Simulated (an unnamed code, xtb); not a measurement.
**C3H2F+: where a starting geometry ends**

The starting geometry of this gas-phase singlet has its atoms placed at random.

```yaml
atoms:
  - { symbol: C, position_ang: [-1.0765, -0.6475, 0.4844] }
  - { symbol: C, position_ang: [0.4980, 0.3902, 0.8063] }
  - { symbol: C, position_ang: [1.0558, 0.7393, -0.9428] }
  - { symbol: F, position_ang: [-0.6028, 0.6445, 1.1152] }
  - { symbol: H, position_ang: [0.0066, 1.6950, 1.2141] }
  - { symbol: H, position_ang: [-1.5494, -0.6516, -0.9612] }
```

**Question.** Guess where an optimisation with r2SCAN-D4/def2-SVP ends from this start.

**Answer.** It ends as a structure given below by its coordinates. Distances that change by over a tenth: C1–F4 (1.51 → 1.26 Å). Contacts that open: C2–F4 (1.17 → 2.31 Å). Contacts that close: C1–C2 (1.91 → 1.40 Å), C1–H6 (1.52 → 1.10 Å), C2–C3 (1.87 → 1.35 Å), C2–H5 (1.45 → 1.11 Å).

The energy falls by 18.49 eV over 20 steps:

```json
{"step": "1", "E − E(last) (eV)": "18.494"}
{"step": "3", "E − E(last) (eV)": "10.563"}
{"step": "5", "E − E(last) (eV)": "7.732"}
{"step": "7", "E − E(last) (eV)": "6.052"}
{"step": "9", "E − E(last) (eV)": "2.070"}
{"step": "12", "E − E(last) (eV)": "0.427"}
{"step": "14", "E − E(last) (eV)": "0.083"}
{"step": "16", "E − E(last) (eV)": "0.041"}
{"step": "18", "E − E(last) (eV)": "0.001"}
{"step": "20", "E − E(last) (eV)": "0.000"}
```

Final geometry (Å):

```yaml
atoms:
  - { symbol: C, position_ang: [-0.8813, -0.0061, 0.3380] }
  - { symbol: C, position_ang: [0.3078, 0.7193, 0.2362] }
  - { symbol: C, position_ang: [1.1873, 0.5403, -0.7691] }
  - { symbol: F, position_ang: [-1.6696, 0.2038, 1.3030] }
  - { symbol: H, position_ang: [0.5949, 1.4906, 0.9862] }
  - { symbol: H, position_ang: [-1.2074, -0.7778, -0.3782] }
```

From the same start GFN2-xTB ends elsewhere, at `[CH+]=C=CF`.

From so rough a start the end depends on the optimiser's path, so another program may land elsewhere. No frequencies were run, so the end isn't proven a minimum. Run with the unnamed code, 39 s on 1 thread of Intel(R) Xeon(R) Platinum 8259CL CPU @ 2.50GHz (Skylake/Cascade Lake), with other jobs on the host.
